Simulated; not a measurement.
Process, species as SMILES: S(=O)=O → O=S=O as doublet, charge +1 + e-

Wanted: adiabatic ionisation energy (0 K, with zero-point energies), in eV. Set-up: no dispersion term unless named; UHF or UKS for open shells; no spin-orbit coupling; 6-31G* and kin with 6d, 5d where marked; non-relativistic; frozen cores in correlated levels. First-principles rows: single points at B3LYP-D3(BJ) geometries, with unscaled harmonic terms from B3LYP/6-31G* at its own minima. A UHF reference is markedly spin-contaminated in at least one set, which strains HF and MP2. The restricted Hartree-Fock reference of neutral O=S=O is unstable towards a lower, spin-broken solution. The cation's UHF reference is a stable minimum, but spin-contaminated (⟨S²⟩ of 1.00, where a pure doublet has 0.75).

```tsv
species	coefficient	E at MP2/6-31G*, Eh	E at B3LYP/def2-TZVPD, Eh	zero-point energy, kcal/mol
O=S=O	-1	-547.67895	-548.72582	4.26
O=S=O as doublet, charge +1	+1	-547.20001	-548.27366	3.73
```

Measured values: CCCBDB table in ASE; they hold spin-orbit and core effects.  Value to compare with, the measured value: 12.35 eV. 1 Eh = 27.2114 eV and 1 eV = 23.0605 kcal/mol.

Problem. Compute it at each level from the table, and compare with the measured value.

Solution. 
- MP2/6-31G*: the sum of coefficient times E is 0.47894 Eh, or 13.033 eV; the thermal terms add -0.023. Result: 13.01 eV. Its error against the measured value is 0.66 eV.
- B3LYP/def2-TZVPD: the sum of coefficient times E is 0.45216 Eh, or 12.304 eV; the thermal terms add -0.023. Result: 12.28 eV. Its error against the measured value is -0.07 eV.
